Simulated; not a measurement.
A nudged elastic band was laid between two geometries of CH4BO (7 atoms, charge 0, multiplicity 2).

Computed with UKS B3LYP-D4/STO-3G.

| Item | Value |
| --- | --- |
| movable images | 7 |
| climbing image | yes |
| spring | 5.0 eV/Å² |
| optimiser | quadratic models (default) |
| start path | IDPP |
| force threshold | 0.03 eV/Å |
| iteration limit | 60 |
| end points | relaxed |

Image 0:

```xyz
7
Properties=species:S:1:pos:R:3
B -1.354 -1.021 -0.187
O -0.314 -0.739 0.600
C 0.648 0.342 0.241
H -1.608 -0.471 -1.201
H 0.376 0.841 -0.711
H 0.657 1.086 1.062
H 1.657 -0.106 0.151
```

Image 8:

```xyz
7
Properties=species:S:1:pos:R:3
B -1.416 -0.921 0.228
O -0.183 -0.953 -0.283
C 0.713 0.235 -0.200
H -1.901 0.009 0.773
H 0.995 0.530 -1.230
H 0.226 1.089 0.311
H 1.627 -0.057 0.354
```

Task: What changes between the two ends?

Result: No bond is made or broken. The dihedral B1–O2–C3–H6 goes from 121 to 0°. The two ends are copies of one structure, up to a mirror image or an exchange of like atoms.

Task: Give the energies along the band, and the barrier.

Result: It converged. The highest image is number 4 of 0 to 8, 0.031 eV above the ends, which have the same energy within 2 meV. A vibrational analysis at the climbing image gives one clearly imaginary mode, 127i cm⁻¹: a first-order saddle point. Limits of this set-up: minimal basis.

| image | path coordinate (Å) | energy (eV) | dihedral B1–O2–C3–H6 (°) |
| --- | --- | --- | --- |
| 0 | 0.00 | 0.000 | 121 |
| 1 | 0.32 | 0.004 | 106 |
| 2 | 0.63 | 0.015 | 91 |
| 3 | 0.95 | 0.026 | 76 |
| 4 | 1.26 | 0.031 | 61 |
| 5 | 1.58 | 0.026 | 46 |
| 6 | 1.90 | 0.015 | 30 |
| 7 | 2.21 | 0.004 | 15 |
| 8 | 2.53 | 0.000 | 0 |

Task: What is the geometry of the highest image?

Result: 
```xyz
7
Properties=species:S:1:pos:R:3
B -1.427 -0.927 -0.013
O -0.121 -0.974 0.264
C 0.737 0.235 0.065
H -2.012 0.014 -0.420
H 0.728 0.552 -0.997
H 0.388 1.072 0.700
H 1.769 -0.039 0.356
```

Task: What are the harmonic wavenumbers there?

Result: 127i, 386, 660, 951, 1086, 1154, 1205, 1427, 1571, 1640, 1648, 2936, 3263, 3438, 3448 cm⁻¹.

Time of the run: 45 s on 1 thread of Arm Neoverse V1, with other jobs on the host, peak memory 0.094 GiB.
